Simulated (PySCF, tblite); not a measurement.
# C₄H₉N: protonation, NMR shifts

Wanted: protonation, NMR shifts for C₄H₉N (`CN1CCC1`).

Computed with tblite 0.8.0 and PySCF 2.14.0 and routines of our own; the level stands in each step. Atoms count from 0.

### Step 1. The starting structure

14 atoms, charge 0, multiplicity 1; geometry from: start built from the parent or by distance geometry.

### Step 2. Relaxing the molecule with GFN2-xTB

Job settings and geometry (Å):

```
{"job": {"kind": "relax", "xc": "GFN2-xTB", "basis": "xTB"}, "charge": 0, "multiplicity": 1}
C      1.721100     0.212700     0.264900
N      0.316600     0.020800     0.679100
C     -0.566300     0.961000     0.024600
C     -1.567800    -0.190300    -0.182100
C     -0.308200    -1.090700    -0.061700
H      1.810900     0.283000    -0.827000
H      2.334500    -0.597400     0.616700
H      2.108700     1.152000     0.713000
H     -0.937000     1.777200     0.652900
H     -0.230900     1.386000    -0.920400
H     -2.272300    -0.342100     0.664700
H     -2.121500    -0.242500    -1.106300
H     -0.440800    -2.020400     0.495800
H      0.151700    -1.310300    -1.058500
```

The run is started by

```sh
> OMP_NUM_THREADS=1 python redox_run.py task.json out
```

This one command runs all jobs of the session in turn.

Log:

```text
step      E/eV     max force
  0    -436.55965    2.437
  1    -436.67732    0.808
  2    -436.70429    0.423
  3    -436.71749    0.302
  4    -436.72321    0.299
  5    -436.73109    0.221
  6    -436.73736    0.242
  7    -436.74275    0.197
  8    -436.74718    0.189
  9    -436.75174    0.229
 10    -436.75577    0.196
 11    -436.75864    0.140
 12    -436.76033    0.100
 13    -436.76154    0.093
 14    -436.76260    0.100
 15    -436.76342    0.076
 16    -436.76394    0.057
 17    -436.76425    0.038
 18    -436.76445    0.035
 19    -436.76459    0.033
 20    -436.76473    0.030
 21    -436.76490    0.042
 22    -436.76511    0.054
 23    -436.76532    0.043
 24    -436.76549    0.034
 25    -436.76564    0.035
 26    -436.76584    0.044
 27    -436.76615    0.066
 28    -436.76658    0.067
 29    -436.76706    0.059
 30    -436.76746    0.061
 31    -436.76777    0.059
 32    -436.76806    0.047
 33    -436.76835    0.046
 34    -436.76859    0.044
 35    -436.76879    0.038
 36    -436.76897    0.036
 37    -436.76913    0.026
 38    -436.76922    0.020
 39    -436.76925    0.009
```

Step by step: (not every step is listed)

```
step  energy from step 0 (eV)  largest force (eV/Å)
   0                   0.0000                2.4372
   1                  -0.1177                0.8076
   2                  -0.1446                0.4229
   3                  -0.1578                0.3018
   4                  -0.1636                0.2993
   5                  -0.1714                0.2206
   6                  -0.1777                0.2416
   7                  -0.1831                0.1972
   8                  -0.1875                0.1890
  10                  -0.1961                0.1959
  12                  -0.2007                0.0999
  14                  -0.2030                0.0995
  16                  -0.2043                0.0571
  18                  -0.2048                0.0355
  20                  -0.2051                0.0300
  22                  -0.2055                0.0541
  24                  -0.2058                0.0340
  26                  -0.2062                0.0441
  28                  -0.2069                0.0669
  30                  -0.2078                0.0614
  32                  -0.2084                0.0470
  34                  -0.2089                0.0437
  35                  -0.2091                0.0377
  36                  -0.2093                0.0361
  37                  -0.2095                0.0260
  38                  -0.2096                0.0205
  39                  -0.2096                0.0093
```

Distances of close pairs at the start and the end, largest changes first:

```
  bond  before (Å)  after (Å)  change (Å)
 C0–N1       1.477      1.436      -0.040
C3–H10       1.112      1.086      -0.026
C4–H13       1.120      1.098      -0.022
 C0–H7       1.111      1.090      -0.021
 C3–C4       1.553      1.532      -0.021
 N1–C2       1.446      1.464      +0.018
 C0–H6       1.075      1.090      +0.014
 N1–C4       1.475      1.464      -0.010
```

The end geometry stands in the next job.

### Step 3. Harmonic vibrations with GFN2-xTB

Job settings and geometry (Å):

```
{"job": {"kind": "ir", "xc": "GFN2-xTB", "basis": "xTB"}, "charge": 0, "multiplicity": 1}
C      1.749651     0.226521     0.213611
N      0.373566     0.024850     0.572953
C     -0.620380     0.971383     0.062695
C     -1.564453    -0.201385    -0.223395
C     -0.340196    -1.102654    -0.030075
H      1.902990     0.295265    -0.876847
H      2.339120    -0.605967     0.596810
H      2.103067     1.148650     0.674425
H     -0.941066     1.701195     0.807766
H     -0.303407     1.497358    -0.847231
H     -2.319817    -0.338090     0.544976
H     -2.028843    -0.220820    -1.205793
H     -0.445968    -1.953683     0.644586
H      0.094379    -1.443568    -0.978814
```

Log:

```text
mode    cm-1     km/mol
  1     136.8      0.70
  2     209.0      0.88
  3     337.8      0.51
  4     357.6      7.04
  5     669.2      8.94
  6     790.7      1.08
  7     846.5      0.55
  8     937.0      6.93
  9    1011.1      9.06
 10    1030.5      4.70
 11    1056.6      2.32
 12    1073.4      1.28
 13    1074.1      3.73
 14    1156.9     10.68
 15    1169.0      0.16
 16    1184.2      6.23
 17    1213.2      3.41
 18    1238.0      5.28
 19    1238.7      3.63
 20    1266.4      1.45
 21    1290.7     13.97
 22    1408.7      2.39
 23    1465.6      0.45
 24    1478.7      4.18
 25    1484.0      6.35
 26    1488.8      1.83
 27    1495.5      1.96
 28    2824.9     91.05
 29    2874.8     38.91
 30    2879.9    126.55
 31    2966.6     13.86
 32    2968.6     94.33
 33    3008.9     43.96
 34    3010.4     37.53
 35    3022.3     53.88
 36    3035.9     39.65
ZPE 327.186  H(298)-E 343.858  G(298)-E 253.307 kJ/mol  S 303.71 J/(mol K)
```

Which atoms move in the most intense modes:

```
cm⁻¹  km/mol              atoms
2825    91.0            H5 92 %
2875    38.9  H13 50 %, H9 41 %
2880   126.5  H9 49 %, H13 41 %
2969    94.3  H8 46 %, H12 45 %
3009    44.0   H7 74 %, H6 18 %
3010    37.5   H6 75 %, H7 20 %
3022    53.9           H11 91 %
3036    39.6           H10 91 %
```

### Step 4. Relaxing the molecule at PBE0-D3(BJ)/def2-SVP

The job, as its differences from that of step 3:

```diff
@@ -1,2 +1,2 @@
-{"job": {"kind": "ir", "xc": "GFN2-xTB", "basis": "xTB"}, "charge": 0, "multiplicity": 1}
+{"job": {"xc": "PBE0", "basis": "def2-SVP", "d3": "d3bj", "grid": 1, "kind": "geom"}, "charge": 0, "multiplicity": 1}
 C      1.749651     0.226521     0.213611
```

Log:

```text
step   0  E = -212.14954962  max force = 0.012538
step   1  E = -212.15127189  max force = 0.002071
step   2  E = -212.15138599  max force = 0.000569
step   3  E = -212.15140060  max force = 0.000119
optimisation converged
```

It took 17 s on 1 thread of Intel Xeon Platinum 8375C at 2.90GHz, shared host; peak memory 0.48 GiB.

Step by step:

```
step  energy from step 0 (eV)  largest force component (eV/Å)
   0                   0.0000                          0.6447
   1                  -0.0469                          0.1065
   2                  -0.0500                          0.0293
   3                  -0.0504                          0.0061
```

Close pairs (by a distance rule), those that changed most:

```
  bond  before (Å)  after (Å)  change (Å)
 C2–H9       1.098      1.112      +0.015
C4–H13       1.098      1.112      +0.015
 C2–H8       1.091      1.104      +0.013
C4–H12       1.091      1.104      +0.013
C3–H10       1.086      1.099      +0.013
 C0–H6       1.090      1.102      +0.012
 C0–H7       1.090      1.102      +0.012
 C0–H5       1.103      1.115      +0.012
```

The final coordinates are the input of the step that follows.

```
                         at the end point                 value
  point group (found at 0.08 Å tolerance)                    Cs
rotational constants (GHz, main isotopes)  10.633, 4.517, 3.551
                        dipole moment (D)                  0.66
```

### Step 5. Harmonic vibrations (C4H9N): PBE0-D3(BJ)/def2-SVP

Job settings and geometry (Å):

```
{"job": {"xc": "PBE0", "basis": "def2-SVP", "d3": "d3bj", "grid": 2, "kind": "hessian"}, "charge": 0, "multiplicity": 1}
C      1.746677     0.224274     0.325235
N      0.347748     0.024856     0.545283
C     -0.619243     0.967238    -0.004728
C     -1.586755    -0.207033    -0.224253
C     -0.338938    -1.094481    -0.087982
H      2.015605     0.307499    -0.753802
H      2.321217    -0.613077     0.752234
H      2.082725     1.145011     0.828161
H     -0.926330     1.785186     0.669911
H     -0.290896     1.414250    -0.969076
H     -2.287947    -0.335929     0.611719
H     -2.135551    -0.243095    -1.174483
H     -0.409645    -2.015369     0.516521
H      0.085667    -1.360412    -1.081236
```

Log:

```text
coarse grid: 10992 points
cycle   1  E = -212.0994027053  dE =  4.749e-01  |g| = 2.774e-01  |ddm| = 3.635e+00
cycle   2  E = -212.0968095477  dE =  2.593e-03  |g| = 3.135e-01  |ddm| = 7.980e-01
cycle   3  E = -212.1219781033  dE = -2.517e-02  |g| = 4.790e-02  |ddm| = 4.362e-01
cycle   4  E = -212.1223564756  dE = -3.784e-04  |g| = 2.032e-02  |ddm| = 5.240e-02
cycle   5  E = -212.1224417025  dE = -8.523e-05  |g| = 4.227e-03  |ddm| = 2.083e-02
cycle   6  E = -212.1224453981  dE = -3.696e-06  |g| = 9.058e-04  |ddm| = 5.461e-03
final grid: 104176 points
cycle   7  E = -212.1514015758  dE = -2.106e-05  |g| = 7.470e-03  |ddm| = 2.919e-02
cycle   8  E = -212.1513961515  dE =  5.424e-06  |g| = 8.825e-03  |ddm| = 1.831e-02
cycle   9  E = -212.1514165372  dE = -2.039e-05  |g| = 6.182e-04  |ddm| = 1.007e-02
cycle  10  E = -212.1514166149  dE = -7.762e-08  |g| = 1.563e-04  |ddm| = 6.506e-04
cycle  11  E = -212.1514166196  dE = -4.734e-09  |g| = 3.723e-05  |ddm| = 1.772e-04
cycle  12  E = -212.1514166199  dE = -2.586e-10  |g| = 1.589e-05  |ddm| = 5.286e-05
cycle  13  E = -212.1514166199  dE = -6.304e-11  |g| = 6.974e-07  |ddm| = 1.618e-05
converged SCF energy = -212.1514166199

mode    cm-1
  1     179.6
  2     231.0
  3     329.9
  4     341.5
  5     659.1
  6     773.9
  7     856.2
  8     952.0
  9     961.0
 10    1024.8
 11    1027.9
 12    1106.3
 13    1132.9
 14    1173.2
 15    1189.9
 16    1213.2
 17    1255.4
 18    1268.7
 19    1292.8
 20    1315.3
 21    1373.2
 22    1430.2
 23    1454.8
 24    1461.0
 25    1473.8
 26    1481.8
 27    1516.5
 28    2932.8
 29    2958.5
 30    2970.2
 31    3079.8
 32    3080.1
 33    3088.1
 34    3110.0
 35    3142.0
 36    3179.0
ZPE 335.053  H(298)-E 351.491  G(298)-E 261.601 kJ/mol  S 301.49 J/(mol K)
```

Run time: 3.3 min. Hardware: 1 thread of Intel Xeon Platinum 8375C at 2.90GHz, shared host; peak memory 1.6 GiB.

Zero-point energy 335.05 kJ/mol (xTB gave 327.19).

### Step 6. Single point (C4H9N): wB97X-D3(BJ)/def2-TZVP

Geometry: PBE0-D3(BJ)/def2-SVP.

The job, as its differences from that of step 5:

```diff
@@ -1,2 +1,2 @@
-{"job": {"xc": "PBE0", "basis": "def2-SVP", "d3": "d3bj", "grid": 2, "kind": "hessian"}, "charge": 0, "multiplicity": 1}
+{"job": {"kind": "sp", "xc": "wB97X", "basis": "def2-TZVP", "d3": "d3bj", "grid": 2}, "charge": 0, "multiplicity": 1}
 C      1.746677     0.224274     0.325235
```

Log:

```text
coarse grid: 10992 points
cycle   1  E = -212.7368988266  dE =  7.742e-01  |g| = 2.513e-01  |ddm| = 2.532e+00
cycle   2  E = -212.7494450003  dE = -1.255e-02  |g| = 1.572e-01  |ddm| = 3.243e-01
cycle   3  E = -212.7538215990  dE = -4.377e-03  |g| = 5.224e-02  |ddm| = 1.416e-01
cycle   4  E = -212.7543768626  dE = -5.553e-04  |g| = 9.825e-03  |ddm| = 5.790e-02
cycle   5  E = -212.7544013872  dE = -2.452e-05  |g| = 3.216e-03  |ddm| = 1.898e-02
cycle   6  E = -212.7544044497  dE = -3.063e-06  |g| = 7.397e-04  |ddm| = 7.546e-03
final grid: 104176 points
cycle   7  E = -212.7381605579  dE = -4.603e-05  |g| = 2.791e-03  |ddm| = 3.824e-02
cycle   8  E = -212.7381617843  dE = -1.226e-06  |g| = 1.778e-03  |ddm| = 4.747e-03
cycle   9  E = -212.7381624560  dE = -6.717e-07  |g| = 2.908e-04  |ddm| = 1.211e-03
cycle  10  E = -212.7381624794  dE = -2.334e-08  |g| = 1.269e-04  |ddm| = 5.027e-04
cycle  11  E = -212.7381624834  dE = -4.092e-09  |g| = 3.144e-05  |ddm| = 1.555e-04
converged SCF energy = -212.7381624834
```

Wall time 15 s (1 thread of Intel Xeon Platinum 8375C at 2.90GHz, shared host); peak memory 0.69 GiB.

Orbitals, density, ELF and potential are computed afterwards from the orbital file.

Frontier orbitals at wB97X/def2-TZVP, with the share of their density that lies nearest to each atom:

```
orbital  energy (eV)                                                lies on
   HOMO        -8.58                    N1 60 %; H5, H9, H13 about 7 % each
   LUMO         3.18  H5, H9, H13 about 14 % each; 4 H atoms about 9 % each
```

ELF in a plane through or near 6 of the atoms.

Values, 10 rows by 14 columns:
```
0.00 0.00 0.00 0.00 0.00 0.00 0.00 0.00 0.00 0.00 0.00 0.00 0.00 0.00
0.00 0.00 0.00 0.00 0.00 0.00 0.00 0.09 0.06 0.00 0.00 0.00 0.00 0.00
0.00 0.00 0.00 0.01 0.01 0.00 0.38 0.98 0.99 0.46 0.00 0.00 0.00 0.00
0.00 0.00 0.53 0.99 0.96 0.02 0.16 0.96 0.95 0.15 0.01 0.00 0.00 0.00
0.00 0.00 0.58 0.99 0.98 0.26 0.64 0.61 0.50 0.52 0.76 0.36 0.01 0.00
0.00 0.00 0.15 0.73 0.76 0.63 0.51 0.62 0.31 0.84 0.98 0.66 0.02 0.00
0.00 0.00 0.81 1.00 0.99 0.08 0.21 0.63 0.66 0.19 0.17 0.06 0.00 0.00
0.00 0.00 0.02 0.50 0.30 0.00 0.44 0.99 1.00 0.46 0.00 0.00 0.00 0.00
0.00 0.00 0.00 0.00 0.00 0.00 0.09 0.81 0.81 0.10 0.00 0.00 0.00 0.00
0.00 0.00 0.00 0.00 0.00 0.00 0.00 0.00 0.00 0.00 0.00 0.00 0.00 0.00
```
The map spans 9.8 Å across and 9.0 Å up, centred on the molecule. Atoms in the plane (x, y in Å): N1 (-0.4, 0.0), H6 (-2.3, 0.9), H7 (-2.3, -0.9), H8 (0.6, -1.9), H10 (2.2, 0.0), H12 (0.6, 1.9).

On the surface of density 0.002 e/bohr³ the electrostatic potential runs from -1.43 V near N1 to 0.60 V near H11.

(Continued in part 2 of 3.)
